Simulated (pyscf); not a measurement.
Single points on ωB97X-D3(BJ)/def2-SVP structures (PySCF, gas phase).

Q: Estimate the classical barrier height and the reaction energy of H₃C–O–CrH(=O)=O → O=Cr(=O)=O + CH₄ at M06-2X/def2-TZVP. The step runs on the singlet surface, breaks Cr–H, C–O and forms C–H; take the reactant's lowest minimum found as zero.

A: ΔE‡ = 64.8 kcal/mol, ΔE = +30.0 kcal/mol. ωB97M-D3(BJ)/def2-TZVP gives 61.2 kcal/mol and +25.1 kcal/mol. Zero-point energy shifts the barrier by -1.8 kcal/mol. It is an elimination, with an imaginary mode of 977i cm⁻¹. On the product side the descent ends in an adduct with a C–Cr contact, 19.4 kcal/mol under the separated species and 55.8 kcal/mol under the saddle at ωB97X-D3(BJ)/def2-TZVP. H₃C–O–CrH(=O)=O lies 18.1 kcal/mol over its isomer H₃C–Cr(=O)(=O)–OH (electronic energy, ωB97M-D3(BJ)/def2-TZVP). This is the saddle that the search found; another between the same sides may lie lower.
